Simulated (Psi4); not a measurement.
# CCSD(T)/pcseg-1 (density fitting, density fitting for correlation) run of [PH4]+ (phosphonium)

Aim: the energy change on altering one bond length of [PH4]+ (phosphonium) at CCSD(T)/pcseg-1 (density fitting, density fitting for correlation), from 2 runs. Input form: a QCSchema input.

Program for the calculation: Psi4 1.11.

6 further runs of the same task are left out: 3 that didn't finish, 3 set aside as unsound or not needed.

## Step 1: The system as given

[PH4]+ has 5 atoms, charge +1, and is taken as a singlet. As SMILES, `[PH4+]`. Geometry: relaxed at GFN2-xTB.

Bond lengths: P1–H2 1.375 Å, P1–H3 1.375 Å, P1–H4 1.375 Å, P1–H5 1.375 Å. Angles: H2–P1–H3 109.5°, H2–P1–H4 109.5°, H2–P1–H5 109.5°, H3–P1–H4 109.5°, H3–P1–H5 109.5°, H4–P1–H5 109.5°.

## Step 2: Energy and gradient at CCSD(T)/pcseg-1 (density fitting, density fitting for correlation)

File input.json:

```json
{
 "schema_name": "qcschema_input",
 "schema_version": 1,
 "molecule": {
  "schema_name": "qcschema_molecule",
  "schema_version": 2,
  "symbols": ["P", "H", "H", "H", "H"],
  "geometry": [-3.779e-05, 0.0, 9.449e-05, 2.56522763, -0.1158969, 0.39769286, -1.16656573, -1.92005623, 1.30581965, -0.49484368, -0.25275087, -2.53854469, -0.90376152, 2.2887229, 0.83493769],
  "molecular_charge": 1,
  "molecular_multiplicity": 1
 },
 "driver": "gradient",
 "model": {
  "method": "ccsd(t)",
  "basis": "pcseg-1"
 },
 "keywords": {
  "freeze_core": true,
  "scf_type": "df",
  "cc_type": "df"
 }
}
```

Launch:

```sh
$ psi4 --qcschema input.json -n 1 --memory 1600MB
```

stdout:

```text
[...]
  Running in c1 symmetry.
[...]
  Nuclear repulsion =   24.503795148253730
[...]
  Multiplicity = 1
[...]
  Nalpha       = 9
  Nbeta        = 9
[...]
    Number of basis functions: 38
[...]
   @DF-RHF iter   1:  -342.71163990633289    1.53283e-01   5.16052e-03 DIIS/ADIIS
[...]
   @DF-RHF iter  10:  -342.76196843388846    0.00000e+00   8.82548e-12 DIIS
[...]
    Orbital Energies [Eh]
    ---------------------
    Doubly Occupied:
       1A    -80.239053     2A     -7.804212     3A     -5.709349
       4A     -5.709348     5A     -5.709348     6A     -1.181488
       7A     -0.843595     8A     -0.843575     9A     -0.843529
[...]
  @DF-RHF Final Energy:  -342.76196843388846
   => Energetics <=
    Nuclear Repulsion Energy =             24.5037951482537295
    One-Electron Energy =                -516.7645333166358341
    Two-Electron Energy =                 149.4987697344936066
    Total Energy =                       -342.7619684338884554
[...]
 Multipole Moments:
 ------------------------------------------------------------------------------------
     Multipole            Electronic (a.u.)      Nuclear  (a.u.)        Total (a.u.)
 ------------------------------------------------------------------------------------
 L = 1.  Multiply by 2.5417464519 to convert [e a0] to [Debye]
 Dipole X            :         -0.0001270            0.0000942           -0.0000328
 Dipole Y            :         -0.0000301            0.0000086           -0.0000215
 Dipole Z            :          0.0002047           -0.0002140           -0.0000093
 Magnitude           :                                                    0.0000403
[...]
	Warning: cc_lambda option is changed to TRUE
	For this residual convergence, default PCG convergence is:     1.00e-07
[...]
	DF-MP2 Total Energy (a.u.)         :  -342.88300493483501
[...]
	DF-CCSD Total Energy (a.u.)        :  -342.91074171554027
[...]
	DF-CCSD(T) Total Energy (a.u.)     :  -342.91349210948079
[...]
```

The result, in JSON:

```text
{
 "driver": "gradient",
 "model": {
  "method": "ccsd(t)",
  "basis": "pcseg-1"
 },
 "success": true,
 "return_result": [7.2001066498441875e-06, 2.048467679802347e-05, 7.339715698081366e-05, -0.011598289421239194, 0.0005169217730682241, -0.001811697628986031, 0.005270598339766952, 0.008678988254748443, -0.005887597545878753, 0.002239424039586435, 0.0011443415267106127, 0.011404727459945363, 0.004081066935228472, -0.010360736231340706, -0.0037788294421212676],
 "properties": {
  "calcinfo_nbasis": 38,
  "calcinfo_nmo": 38,
  "calcinfo_nalpha": 9,
  "calcinfo_nbeta": 9,
  "calcinfo_natom": 5,
  "nuclear_repulsion_energy": 24.50379514825373,
  "return_energy": -342.9134921094808,
  "return_gradient": [7.2001066498441875e-06, 2.048467679802347e-05, 7.339715698081366e-05, -0.011598289421239194, 0.0005169217730682241, -0.001811697628986031, 0.005270598339766952, 0.008678988254748443, -0.005887597545878753, 0.002239424039586435, 0.0011443415267106127, 0.011404727459945363, 0.004081066935228472, -0.010360736231340706, -0.0037788294421212676],
  "scf_one_electron_energy": -516.7645333166358,
  "scf_two_electron_energy": 149.4987697344936,
  "scf_dipole_moment": [-3.2813369239659274e-05, -2.1516093456630525e-05, -9.316359587230316e-06],
  "scf_total_energy": -342.76196843388846,
  "scf_iterations": 10,
  "mp2_singles_energy": 0.0,
  "mp2_doubles_energy": -0.12103650094656636,
  "mp2_correlation_energy": -0.12103650094655904,
  "mp2_total_energy": -342.883004934835,
  "ccsd_singles_energy": 0.0,
  "ccsd_doubles_energy": -0.14877328165181325,
  "ccsd_correlation_energy": -0.14877328165181325,
  "ccsd_total_energy": -342.91074171554027,
  "ccsd_prt_pr_correlation_energy": -0.1515236755923297,
  "ccsd_prt_pr_total_energy": -342.9134921094808
 }
}
```

Run time: 6.9 s. Hardware: 1 thread of Intel Xeon Platinum 8259CL at 2.50GHz (Skylake/Cascade Lake), shared host; peak memory 0.61 GiB.

## Step 3: The distorted shape, same level

File h4p.json:

```json
{
 "schema_name": "qcschema_input",
 "schema_version": 1,
 "molecule": {
  "schema_name": "qcschema_molecule",
  "schema_version": 2,
  "symbols": ["P", "H", "H", "H", "H"],
  "geometry": [-0.09043284, 0.22893087, 0.08359959, 2.47483258, 0.11303397, 0.48119797, -1.25696078, -1.69112536, 1.38932476, -0.58523873, -0.02382, -2.45503958, -0.90376152, 2.2887229, 0.83493769],
  "molecular_charge": 1,
  "molecular_multiplicity": 1
 },
 "driver": "gradient",
 "model": {
  "method": "ccsd(t)",
  "basis": "pcseg-1"
 },
 "keywords": {
  "freeze_core": true,
  "scf_type": "df",
  "cc_type": "df"
 }
}
```

Launch:

```sh
$ psi4 --qcschema h4p.json -n 1 --memory 1600MB
```

stdout:

```text
[...]
  Running in c1 symmetry.
[...]
  Nuclear repulsion =   25.182088264616240
[...]
  Multiplicity = 1
[...]
  Nalpha       = 9
  Nbeta        = 9
[...]
    Number of basis functions: 38
[...]
   @DF-RHF iter   1:  -342.69557080273182    2.35949e-01   5.26010e-03 ADIIS/DIIS
[...]
   @DF-RHF iter  10:  -342.74759376273516   -1.13687e-13   8.39337e-11 DIIS
[...]
    Orbital Energies [Eh]
    ---------------------
    Doubly Occupied:
       1A    -80.233131     2A     -7.802840     3A     -5.708695
       4A     -5.707230     5A     -5.707230     6A     -1.197800
       7A     -0.874977     8A     -0.844871     9A     -0.844824
[...]
  @DF-RHF Final Energy:  -342.74759376273516
   => Energetics <=
    Nuclear Repulsion Energy =             25.1820882646162403
    One-Electron Energy =                -518.0161681169601025
    Two-Electron Energy =                 150.0864860896086554
    Total Energy =                       -342.7475937627351641
[...]
 Multipole Moments:
 ------------------------------------------------------------------------------------
     Multipole            Electronic (a.u.)      Nuclear  (a.u.)        Total (a.u.)
 ------------------------------------------------------------------------------------
 L = 1.  Multiply by 2.5417464519 to convert [e a0] to [Debye]
 Dipole X            :         -0.0300161            0.0410408            0.0110247
 Dipole Y            :          0.0756891           -0.1036912           -0.0280021
 Dipole Z            :          0.0278232           -0.0380396           -0.0102164
 Magnitude           :                                                    0.0317811
[...]
	Warning: cc_lambda option is changed to TRUE
	For this residual convergence, default PCG convergence is:     1.00e-07
[...]
	DF-MP2 Total Energy (a.u.)         :  -342.86825055357065
[...]
	DF-CCSD Total Energy (a.u.)        :  -342.89575648630711
[...]
	DF-CCSD(T) Total Energy (a.u.)     :  -342.89839488040843
[...]
```

The result, in JSON:

```text
{
 "driver": "gradient",
 "model": {
  "method": "ccsd(t)",
  "basis": "pcseg-1"
 },
 "success": true,
 "return_result": [-0.03546840210920728, 0.08986788526713352, 0.03284625130782874, -0.011668090709069379, 0.0008817693439363006, -0.0016656191783616103, 0.005090665694823748, 0.008991372879246562, -0.005714658326296362, 0.002079335010073402, 0.0015054391979799076, 0.011464495760681093, 0.039966492113347574, -0.10124646668820692, -0.036930469563879464],
 "properties": {
  "calcinfo_nbasis": 38,
  "calcinfo_nmo": 38,
  "calcinfo_nalpha": 9,
  "calcinfo_nbeta": 9,
  "calcinfo_natom": 5,
  "nuclear_repulsion_energy": 25.18208826461624,
  "return_energy": -342.89839488040843,
  "return_gradient": [-0.03546840210920728, 0.08986788526713352, 0.03284625130782874, -0.011668090709069379, 0.0008817693439363006, -0.0016656191783616103, 0.005090665694823748, 0.008991372879246562, -0.005714658326296362, 0.002079335010073402, 0.0015054391979799076, 0.011464495760681093, 0.039966492113347574, -0.10124646668820692, -0.036930469563879464],
  "scf_one_electron_energy": -518.0161681169601,
  "scf_two_electron_energy": 150.08648608960866,
  "scf_dipole_moment": [0.011024673598545642, -0.028002129261665953, -0.010216434543174446],
  "scf_total_energy": -342.74759376273516,
  "scf_iterations": 10,
  "mp2_singles_energy": 0.0,
  "mp2_doubles_energy": -0.12065679083547623,
  "mp2_correlation_energy": -0.12065679083548275,
  "mp2_total_energy": -342.86825055357065,
  "ccsd_singles_energy": 0.0,
  "ccsd_doubles_energy": -0.14816272357194293,
  "ccsd_correlation_energy": -0.14816272357194293,
  "ccsd_total_energy": -342.8957564863071,
  "ccsd_prt_pr_correlation_energy": -0.15080111767326798,
  "ccsd_prt_pr_total_energy": -342.89839488040843
 }
}
```

Wall time 6.9 s (1 thread of Intel Xeon Platinum 8259CL at 2.50GHz (Skylake/Cascade Lake), shared host); peak memory 0.61 GiB.

## Step 4: What came out

Level: CCSD(T)/pcseg-1 (density fitting, density fitting for correlation), 5 core orbitals frozen.

```
                                                         quantity          value
                                        first shape: total energy  -342.91349 Eh
                 first shape: HOMO energy (Hartree–Fock orbitals)      -22.95 eV
                 first shape: LUMO energy (Hartree–Fock orbitals)       -2.30 eV
               first shape: HOMO–LUMO gap (Hartree–Fock orbitals)       20.65 eV
         first shape: correlation energy (5 core orbitals frozen)     -151.5 mEh
                                      first shape: (T) correction      -2.75 mEh
                            first shape: largest force on an atom     0.605 eV/Å
                                    distorted shape: total energy  -342.89839 Eh
             distorted shape: HOMO energy (Hartree–Fock orbitals)      -22.99 eV
             distorted shape: LUMO energy (Hartree–Fock orbitals)       -2.33 eV
           distorted shape: HOMO–LUMO gap (Hartree–Fock orbitals)       20.66 eV
     distorted shape: correlation energy (5 core orbitals frozen)     -150.8 mEh
                                  distorted shape: (T) correction      -2.64 mEh
                        distorted shape: largest force on an atom     5.911 eV/Å
energy change with the P1–H5 bond shortened from 1.375 to 1.238 Å       0.411 eV
```

What this shows: With the P1–H5 bond shortened from 1.375 to 1.238 Å the energy rises by 0.41 eV (9.5 kcal/mol). The first shape isn't relaxed at this level, so the change isn't measured from a minimum. The largest force (first shape) is 0.60 eV/Å: the shape isn't a stationary point for this species at this level. The triples (first shape) make up 1.8 % of the correlation energy. The triples (distorted shape) make up 1.7 % of the correlation energy.
